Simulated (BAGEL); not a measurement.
**[HO2]− (SMILES [O-]O) at CASPT2(14,9)/def2-TZVPPD (density fitting with cc-pvqz-jkfit)**

Aim: the vertical ionisation energy of [HO2]− at CASPT2(14,9)/def2-TZVPPD (density fitting with cc-pvqz-jkfit), from 2 runs. 

The calculation is run with BAGEL 1.2.2.

## 1. The system as given

The species is [HO2]− (3 atoms), meant as a singlet with charge -1. SMILES: `[O-]O`. The shape is that of a PBE0-D4/def2-TZVPD optimisation.

Bond lengths: O1–O2 1.479 Å, O2–H3 0.961 Å. Angles: O1–O2–H3 100.1°.

## 2. A single-point energy at CASPT2(14,9)/def2-TZVPPD (density fitting with cc-pvqz-jkfit)

job.json

```json
{ "bagel": [

{
  "title": "molecule",
  "basis": "def2-tzvppd.json",
  "df_basis": "cc-pvqz-jkfit",
  "angstrom": "true",
  "geometry": [
    { "atom": "O", "xyz": [   -0.357760,    1.025590,   -0.080830 ] },
    { "atom": "O", "xyz": [   -0.242260,   -0.445880,   -0.180750 ] },
    { "atom": "H", "xyz": [    0.600030,   -0.579720,    0.261570 ] }
  ]
},
{
  "title": "hf",
  "charge": -1
},
{
  "title": "casscf",
  "nstate": 1,
  "nact": 9,
  "nclosed": 2,
  "charge": -1,
  "maxiter": 200,
  "natocc": "true"
},
{
  "title": "print",
  "file": "orbitals.molden",
  "orbitals": "true"
},
{
  "title": "smith",
  "method": "caspt2",
  "ms": "true",
  "xms": "true",
  "sssr": "true",
  "shift": 0.0,
  "ncore": 2
}

]}
```

The basis set def2-TZVPPD is read from a file made from the Basis Set Exchange's data (not shown).

Command:

```console
$ BAGEL_NUM_THREADS=1 BAGEL job.json > job.out
```

The log of the run:

```text
* using 1 threads per process

  ===============================================================
  ===============================================================

  *** Geometry ***

  { "atom" : "O", "xyz" : [     -0.676068,      1.938084,     -0.152747 ] },
  { "atom" : "O", "xyz" : [     -0.457805,     -0.842591,     -0.341568 ] },
  { "atom" : "H", "xyz" : [      1.133892,     -1.095512,      0.494296 ] },

  Number of auxiliary basis functions:      263

  Since a DF basis is specified, we compute 2- and 3-index integrals:
    o Being stored without compression. Storage requirement is 0.020 GB

  Number of basis functions:       97
  Number of electrons      :       17

    * METHOD: MOLECULE                             0.06

  *** RHF ***

  === Nuclear Repulsion ===
    29.5270672001

      * DIIS with orbital gradients will be used.

[... 6 lines left out ...]
    * SCF iteration converged.
[... 1 line left out ...]
    * Permanent dipole moment:
[... 22 lines left out ...]
    * Second-order optimization converged. *
[... 11 lines left out ...]
     * ci vector, state   0, <S^2> = -0.0000
[... 4 lines left out ...]
    * METHOD: CASSCF                               5.26

    * METHOD: PRINT                                0.01

  === SMITH program ===

    * freezing 2 orbitals

    * Approximate memory requirement for SMITH calulation per MPI process:
      o Storage requirement for T-amplitude, lambda, and residual is 0.01 GB
      o Storage requirement for MO integrals is 0.01 GB
    * Calculating and saving rdm4f

    * Zeroth order energy : state  0       -6.2152525222

    * CASPT2 iteration is performed using redundant basis

      ---- iteration ----

        0    -0.42767825     0.00919776      0.30
        1    -0.42975470     0.00094612      0.30
        2    -0.42981621     0.00020388      0.30
        3    -0.42981769     0.00002602      0.30
        4    -0.42981775     0.00000635      0.30
        5    -0.42981775     0.00000087      0.30

      -------------------

    * CASPT2 energy : state  0     -150.7316739617
        reference weight              0.9023197624

    * METHOD: SMITH                                3.62

  ===============================================================
```

Run time: 9.6 s. Hardware: 1 thread of Arm Neoverse V2, shared host; peak memory 0.19 GiB.

## 3. Doublet neutral HO2 at the same level

calc.json

```json
{ "bagel": [

{
  "title": "molecule",
  "basis": "def2-tzvppd.json",
  "df_basis": "cc-pvqz-jkfit",
  "angstrom": true,
  "geometry": [
    { "atom": "O", "xyz": [   -0.357760,    1.025590,   -0.080830 ] },
    { "atom": "O", "xyz": [   -0.242260,   -0.445880,   -0.180750 ] },
    { "atom": "H", "xyz": [    0.600030,   -0.579720,    0.261570 ] }
  ]
},
{
  "title": "hf",
  "charge": 1
},
{
  "title": "casscf",
  "nstate": 1,
  "nact": 9,
  "nclosed": 2,
  "nspin": 1,
  "maxiter": 200,
  "natocc": true
},
{
  "title": "print",
  "file": "orbitals.molden",
  "orbitals": true
},
{
  "title": "smith",
  "method": "caspt2",
  "ms": true,
  "xms": true,
  "sssr": true,
  "shift": 0.0,
  "ncore": 2
}

]}
```

The basis set def2-TZVPPD is read from a file made from the Basis Set Exchange's data (not shown).

Command:

```console
$ BAGEL_NUM_THREADS=1 BAGEL calc.json > calc.out
```

The log of the run:

```text
* using 1 threads per process

  ===============================================================
  ===============================================================

  *** Geometry ***

  { "atom" : "O", "xyz" : [     -0.676068,      1.938084,     -0.152747 ] },
  { "atom" : "O", "xyz" : [     -0.457805,     -0.842591,     -0.341568 ] },
  { "atom" : "H", "xyz" : [      1.133892,     -1.095512,      0.494296 ] },

  Number of auxiliary basis functions:      263

  Since a DF basis is specified, we compute 2- and 3-index integrals:
    o Being stored without compression. Storage requirement is 0.020 GB

  Number of basis functions:       97
  Number of electrons      :       17

    * METHOD: MOLECULE                             0.06

  *** RHF ***

  === Nuclear Repulsion ===
    29.5270672001

      * DIIS with orbital gradients will be used.

[... 6 lines left out ...]
    * SCF iteration converged.
[... 1 line left out ...]
    * Permanent dipole moment:
[... 22 lines left out ...]
    * Second-order optimization converged. *
[... 17 lines left out ...]
     * ci vector, state   0, <S^2> = 0.7500
[... 6 lines left out ...]
    * METHOD: CASSCF                               3.26

    * METHOD: PRINT                                0.02

  === SMITH program ===

    * freezing 2 orbitals

    * Approximate memory requirement for SMITH calulation per MPI process:
      o Storage requirement for T-amplitude, lambda, and residual is 0.01 GB
      o Storage requirement for MO integrals is 0.01 GB
    * Calculating and saving rdm4f

    * Zeroth order energy : state  0      -10.3751427601

    * CASPT2 iteration is performed using redundant basis

      ---- iteration ----

        0    -0.36994899     0.00789804      0.30
        1    -0.37141836     0.00076898      0.30
        2    -0.37145553     0.00015912      0.30
        3    -0.37145637     0.00001650      0.31
        4    -0.37145639     0.00000365      0.30
        5    -0.37145639     0.00000044      0.30

      -------------------

    * CASPT2 energy : state  0     -150.6923810651
        reference weight              0.9192505303

    * METHOD: SMITH                                3.94

  ===============================================================
```

It took 7.8 s on 1 thread of Arm Neoverse V2, shared host; peak memory 0.32 GiB.

## 4. What came out

At CASPT2(14,9)/def2-TZVPPD (density fitting with cc-pvqz-jkfit), 2 core orbitals frozen:

```
                                           quantity          value
                       singlet [HO2]−: total energy  -150.73167 Eh
                  doublet neutral HO2: total energy  -150.69238 Eh
vertical detachment energy (to the doublet neutral)       1.069 eV
```

In words: The vertical ionisation energy comes to 1.07 eV (25 kcal/mol).
